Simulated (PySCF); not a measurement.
# One shape, several levels: BH2 (boron dihydride)

We compute a comparison of 6 runs (UM06-2X/cc-pVDZ, USVWN5/cc-pVDZ, UMP2/cc-pVDZ, UCCSDT/cc-pVDZ, ROCCSD(T)/cc-pVDZ, FCI/cc-pVDZ) of BH2 (boron dihydride). Input form: a Python script.

Program for the calculation: PySCF 2.14.0.

4 further runs of the same task are left out: 4 set aside as unsound or not needed.

## Step 1: The structure to begin with

BH2: 3 atoms, total charge 0, spin state doublet. SMILES: `[BH2]`. The B1–H2 distance was set to 2.087 Å, away from the relaxed value. At this shape a bond of the SMILES string is far longer than usual.

Bond lengths: B1–H3 1.159 Å.

## Step 2: A single-point energy at UM06-2X/cc-pVDZ (run 1)

Contents of calc.py:

```python
from pyscf import gto, dft

mol = gto.M(
    atom='B 0.249095 -1.087507 0.022764; H 0.280020 0.985320 0.260980; H -0.556605 -1.740367 -0.495506',
    charge=0,
    max_memory=1860,
    verbose=3,
    basis='cc-pvdz',
    spin=1,
)

calc0 = dft.UKS(mol, xc='m06-2x')
calc0.grids.level = 5
calc0.conv_tol = 1e-10
calc0.kernel()
if not calc0.converged:
    calc0 = calc0.newton().run(calc0.mo_coeff, calc0.mo_occ)

e_tot = calc0.e_tot
print(f'total energy: {e_tot:.8f} hartree')
```

On the command line:

```bash
$ OMP_NUM_THREADS=1 python calc.py
```

What it wrote:

```text
WARN: HOMO -0.142346343715193 >= LUMO -0.142346343715192

converged SCF energy = -25.8058777696296  <S^2> = 0.79960331  2S+1 = 2.049003
total energy: -25.80587777 hartree
```

Run time: 5.1 s. Hardware: 1 thread of Arm Neoverse V1, shared host; peak memory 0.21 GiB.

## Step 3: The energy at USVWN5/cc-pVDZ (run 2)

Contents of run.py:

```python
from pyscf import gto, dft

mol = gto.M(
    atom='''
B      0.470721    -2.055090     0.043018
H      0.529161     1.861985     0.493181
H     -1.051831    -3.288817    -0.936371
''',
    unit='bohr',
    spin=1,
    verbose=3,
    charge=0,
    max_memory=1860,
    basis='cc-pvdz',
)

mf = dft.UKS(mol, xc='svwn')
mf.grids.level = 5
mf.conv_tol = 1e-10
mf.kernel()
if not mf.converged:
    mf = mf.newton().run(mf.mo_coeff, mf.mo_occ)

etot = mf.e_tot
print('Final energy', etot)
```

On the command line:

```bash
$ OMP_NUM_THREADS=1 python run.py
```

What it wrote:

```text
converged SCF energy = -25.4999247710117  <S^2> = 0.75213098  2S+1 = 2.0021298
Final energy -25.49992477101174
```

Wall time 1.8 s (1 thread of Arm Neoverse V1, shared host); peak memory 0.14 GiB.

Runs 3 to 5 aren't shown in full; the table further down has their settings and results.

## Step 4: A single-point energy at FCI/cc-pVDZ (run 6)

Contents of job.py:

```python
from pyscf import gto, scf, mcscf

molecule = gto.M(
    atom=[
    ('B', (0.249095, -1.087507, 0.022764)),
    ('H', (0.280020, 0.985320, 0.260980)),
    ('H', (-0.556605, -1.740367, -0.495506)),
],
    spin=1,
    charge=0,
    verbose=3,
    basis='cc-pvdz',
    max_memory=1860,
)

calc0 = scf.ROHF(molecule)
calc0.conv_tol = 1e-10
calc0.kernel()
if not calc0.converged:
    calc0 = calc0.newton().run(calc0.mo_coeff, calc0.mo_occ)

cas = mcscf.CASCI(calc0, calc0.mo_coeff.shape[-1] - 1, (molecule.nelec[0] - 1, molecule.nelec[1] - 1))  # full CI above the frozen core
cas.fix_spin_(ss=0.75)
cas.kernel()
energy = cas.e_tot
print('E(%s) = %.9f' % ('FCI', energy))
```

On the command line:

```bash
$ OMP_NUM_THREADS=1 python job.py
```

What it wrote:

```text
converged SCF energy = -25.6330079516532
CASCI E = -25.7421288189131  E(CI) = -6.06654138241300  S^2 = 0.7500000
E(FCI) = -25.742128819
```

Run time: 2.2 min. Hardware: 1 thread of Arm Neoverse V1, shared host; peak memory 0.22 GiB.

## Step 5: The series

```
run              level  integration grid  frozen core orbitals  energy (Eh)  dipole moment (D) of the reference  HOMO energy (eV)  LUMO energy (eV)  wall time
  1    UM06-2X/cc-pVDZ                 5                     –   -25.805878                                1.52             -7.48             -1.53      5.1 s
  2     USVWN5/cc-pVDZ                 5                     –   -25.499925                                1.28             -5.29             -4.03      1.8 s
  3       UMP2/cc-pVDZ                 –                     1   -25.704309                                1.46            -10.07              1.38     0.78 s
  4     UCCSDT/cc-pVDZ                 –                     1   -25.742037                                1.46            -10.07              1.38      4.5 s
  5  ROCCSD(T)/cc-pVDZ                 –                     1   -25.740814                                1.83                 –                 –      1.2 s
  6        FCI/cc-pVDZ                 –                     1   -25.742129                                1.83                 –                 –    2.2 min
```

## Step 6: Summary of results

| quantity | value |
| --- | --- |
| run 6: total energy | -25.74213 Eh |
| run 6: dipole moment (Hartree–Fock density) | 1.83 D |
| run 6: correlation energy (1 core orbital frozen) | -109.1 mEh |

Against full CI in this basis: UMP2 +37.8 mEh; UCCSDT +0.1 mEh; ROCCSD(T) +1.3 mEh. Totals of different functionals can't be ranked against each other. Spin contamination of the reference: run 3 ⟨S²⟩ = 1.05, run 4 ⟨S²⟩ = 1.05. All runs together took 2.4 min, the longest 2.2 min.
